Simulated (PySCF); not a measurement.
# PH (SMILES [PH]): UCCSD(T)/ccECP-cc-pVDZ (core potential)

Aim: the vertical ionisation energy of PH at UCCSD(T)/ccECP-cc-pVDZ (core potential), from 2 runs. The job is set up through a Python script.

The results are computed with PySCF 2.14.0.

6 further runs of the same task are left out: 6 set aside as unsound or not needed.

## 1. The molecule

The species is PH (2 atoms), meant as a triplet with charge 0. SMILES: `[PH]`. The shape is that of a GFN2-xTB optimisation.

Bond lengths: P1–H2 1.399 Å.

## 2. The energy at UCCSD(T)/ccECP-cc-pVDZ (core potential)

The input, input.py:

```python
from pyscf import gto, cc

system = gto.M(
    atom='''
P      0.000000     0.000000     0.000000
H      0.000000     0.000000     2.643859
''',
    ecp='ccecp',
    spin=2,
    basis='ccecp-cc-pvdz',
    unit='bohr',
    max_memory=1860,
    verbose=4,
)

calc0 = system.UHF()
calc0.conv_tol = 1e-10
calc0.kernel()
if not calc0.converged:
    calc0 = calc0.newton().run(calc0.mo_coeff, calc0.mo_occ)

mycc = cc.CCSD(calc0)
mycc.kernel()
e_t = mycc.ccsd_t()
energy = mycc.e_tot + e_t
print('E(%s) = %.9f' % ('CCSD(T)', energy))
```

Launch:

```bash
OMP_NUM_THREADS=1 python input.py
```

The log of the run:

```text
PySCF version 2.14.0

[INPUT] num. atoms = 2
[INPUT] num. electrons = 6
[INPUT] charge = 0
[INPUT] spin (= nelec alpha-beta = 2S) = 2
[INPUT] symmetry False subgroup None
[INPUT] Mole.unit = bohr
[INPUT] Symbol           X                Y                Z      unit          X                Y                Z       unit  Magmom
[INPUT]  1 P      0.000000000000   0.000000000000   0.000000000000 AA    0.000000000000   0.000000000000   0.000000000000 Bohr   0.0
[INPUT]  2 H      0.000000000000   0.000000000000   1.399069931686 AA    0.000000000000   0.000000000000   2.643859000000 Bohr   0.0

nuclear repulsion = 1.89117498323473
number of shells = 8
number of NR pGTOs = 61
number of NR cGTOs = 18
basis = ccecp-cc-pvdz
ecp = ccecp

******** <class 'pyscf.scf.uhf.UHF'> ********
method = UHF
initial guess = minao
damping factor = 0
level_shift factor = 0
DIIS = <class 'pyscf.scf.diis.CDIIS'>
diis_start_cycle = 1
diis_space = 8
diis_damp = 0
SCF conv_tol = 1e-10
SCF conv_tol_grad = None
SCF max_cycles = 50
direct_scf = True
direct_scf_tol = 1e-13
number electrons alpha = 4  beta = 2
Set gradient conv threshold to 1e-05
init E= -6.54748818157854
[... the frontier-level lines of each cycle are left out ...]

cycle= 1 E= -6.89829088101304  delta_E= -0.351  |g|= 0.112  |ddm|= 1.68
cycle= 2 E= -6.9112841273772  delta_E= -0.013  |g|= 0.036  |ddm|= 0.377
cycle= 3 E= -6.9130448513188  delta_E= -0.00176  |g|= 0.0135  |ddm|= 0.101
cycle= 4 E= -6.91336706669189  delta_E= -0.000322  |g|= 0.0032  |ddm|= 0.0555
cycle= 5 E= -6.91338826529027  delta_E= -2.12e-05  |g|= 0.000877  |ddm|= 0.0125
cycle= 6 E= -6.91339013280642  delta_E= -1.87e-06  |g|= 0.00044  |ddm|= 0.00321
cycle= 7 E= -6.91339072296357  delta_E= -5.9e-07  |g|= 0.000172  |ddm|= 0.00252
cycle= 8 E= -6.91339082669711  delta_E= -1.04e-07  |g|= 3.73e-05  |ddm|= 0.00125
cycle= 9 E= -6.91339083118729  delta_E= -4.49e-09  |g|= 2.24e-06  |ddm|= 0.000286
cycle= 10 E= -6.913390831195  delta_E= -7.71e-12  |g|= 6.02e-07  |ddm|= 1.02e-05
Extra cycle  E= -6.91339083119545  delta_E= -4.48e-13  |g|= 2.71e-07  |ddm|= 1.65e-06
converged SCF energy = -6.91339083119545  <S^2> = 2.022011  2S+1 = 3.0146383

******** <class 'pyscf.cc.uccsd.UCCSD'> ********
CC2 = 0
CCSD nocc = (np.int64(4), np.int64(2)), nmo = (18, 18)
max_cycle = 50
direct = 0
conv_tol = 1e-07
conv_tol_normt = 1e-06
diis_space = 6
diis_start_cycle = 0
diis_start_energy_diff = 1e+09
Init t2, MP2 energy = -0.0806816775486863
Init E_corr(UCCSD) = -0.080681677548752
cycle = 1  E_corr(UCCSD) = -0.0964796964855045  dE = -0.0157980189  norm(t1,t2) = 0.0493349
cycle = 2  E_corr(UCCSD) = -0.100504954535062  dE = -0.00402525805  norm(t1,t2) = 0.0197945
cycle = 3  E_corr(UCCSD) = -0.102915865121567  dE = -0.00241091059  norm(t1,t2) = 0.00976847
cycle = 4  E_corr(UCCSD) = -0.102810919693143  dE = 0.000104945428  norm(t1,t2) = 0.00203921
cycle = 5  E_corr(UCCSD) = -0.10282656948689  dE = -1.56497937e-05  norm(t1,t2) = 0.000557376
cycle = 6  E_corr(UCCSD) = -0.102824937558639  dE = 1.63192825e-06  norm(t1,t2) = 0.000154905
cycle = 7  E_corr(UCCSD) = -0.102824694981443  dE = 2.42577196e-07  norm(t1,t2) = 6.17146e-05
cycle = 8  E_corr(UCCSD) = -0.102824960587029  dE = -2.65605586e-07  norm(t1,t2) = 2.13102e-05
cycle = 9  E_corr(UCCSD) = -0.102825100034855  dE = -1.39447826e-07  norm(t1,t2) = 8.98933e-06
cycle = 10  E_corr(UCCSD) = -0.102824990650265  dE = 1.09384589e-07  norm(t1,t2) = 2.17979e-06
cycle = 11  E_corr(UCCSD) = -0.102824991069783  dE = -4.19518018e-10  norm(t1,t2) = 5.47029e-07
UCCSD converged
E(UCCSD) = -7.01621582226523  E_corr = -0.1028249910697835
UCCSD(T) correction = -0.00180661758443076
E(CCSD(T)) = -7.018022440
```

Wall time 1 s (1 thread of Arm Neoverse V1, shared host); peak memory 0.12 GiB.

## 3. The doublet cation

The input, job.py:

```python
from pyscf import gto, cc

mol = gto.M(
    atom='''
P        0.000000       0.000000       0.000000
H        0.000000       0.000000       1.399070
''',
    charge=1,
    max_memory=1860,
    spin=1,
    basis='ccecp-cc-pvdz',
    ecp={'P': 'ccecp', 'H': 'ccecp'},
    verbose=3,
)

mf = mol.UHF()
mf.conv_tol = 1e-10
mf.kernel()
if not mf.converged:
    mf = mf.newton().run(mf.mo_coeff, mf.mo_occ)

mycc = cc.CCSD(mf)
mycc.kernel()
e_t = mycc.ccsd_t()
energy = mycc.e_tot + e_t
print('E = %.10f Eh' % energy)
```

Launch:

```bash
OMP_NUM_THREADS=1 python job.py
```

The log of the run:

```text
converged SCF energy = -6.55277889320654  <S^2> = 0.76300558  2S+1 = 2.0129636
E(UCCSD) = -6.649064612144623  E_corr = -0.09628571893808577
UCCSD(T) correction = -0.00166004137847211
E = -6.6507246535 Eh
```

Wall time 0.97 s (1 thread of Arm Neoverse V1, shared host); peak memory 0.12 GiB.

## 4. Summary of results

At UCCSD(T)/ccECP-cc-pVDZ (core potential):

| quantity | value |
| --- | --- |
| triplet PH: total energy | -7.01802 Eh |
| triplet PH: dipole moment (Hartree–Fock density) | 0.79 D |
| triplet PH: HOMO energy (Hartree–Fock orbitals) (highest over α and β) | -10.46 eV |
| triplet PH: LUMO energy (Hartree–Fock orbitals) (lowest over α and β) | 1.56 eV |
| triplet PH: correlation energy | -104.6 mEh |
| triplet PH: (T) correction | -1.81 mEh |
| triplet PH: ⟨S²⟩ of the reference determinant | 2.022 |
| triplet PH: T1 diagnostic | 0.015 |
| doublet cation: total energy | -6.65072 Eh |
| doublet cation: HOMO energy (Hartree–Fock orbitals) (highest over α and β) | -19.40 eV |
| doublet cation: LUMO energy (Hartree–Fock orbitals) (lowest over α and β) | -9.21 eV |
| doublet cation: correlation energy | -97.9 mEh |
| doublet cation: (T) correction | -1.66 mEh |
| doublet cation: ⟨S²⟩ of the reference determinant | 0.763 |
| doublet cation: T1 diagnostic | 0.014 |
| vertical ionisation energy (to the doublet cation) | 9.995 eV |

In words: The vertical ionisation energy comes to 9.99 eV (230 kcal/mol). The triples (triplet PH) make up 1.7 % of the correlation energy. The triples (doublet cation) make up 1.7 % of the correlation energy.
